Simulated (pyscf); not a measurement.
:HSi–Cl [singlet] + H₂ → SiH₂ [singlet] + HCl (four-centre exchange; singlet surface; Cl–Si, H–H broken, H–Si, Cl–H formed). Optimised with ωB97X-D3(BJ)/def2-SVP in PySCF. Energies in kJ/mol from the separated reactants.

```csv
level,barrier,reaction energy
ωB97X-D3(BJ)/def2-TZVP,103.4,+123.9
PBE/def2-TZVP,73.9,+122.7
r²SCAN/def2-TZVP,…,…
B3LYP-D3(BJ)/def2-TZVP,99.2,+120.4
PBE0-D3(BJ)/def2-TZVP,…,+118.3
M06-2X/def2-TZVP,107.9,+125.8
```

Q: Complete the blanks.

A: 
- r²SCAN/def2-TZVP, barrier: 82.1
- r²SCAN/def2-TZVP, reaction energy: +125.2
- PBE0-D3(BJ)/def2-TZVP, barrier: 80.7

On the product side the descent ends in a bound adduct, 42.9 kJ/mol under the separated species and 22.3 kJ/mol under the saddle at ωB97X-D3(BJ)/def2-TZVP. At all six levels the saddle lies under the separated products, which points to a path from their complex (located at ωB97X-D3(BJ) alone), and parting the products costs more than the saddle. The same reactants have a lower exit, to H₃Si–Cl (barrier +67.4 kJ/mol at ωB97M-D3(BJ)/def2-TZVP, against +102.0 kJ/mol here). One saddle was located; it need not be the lowest between these sides.
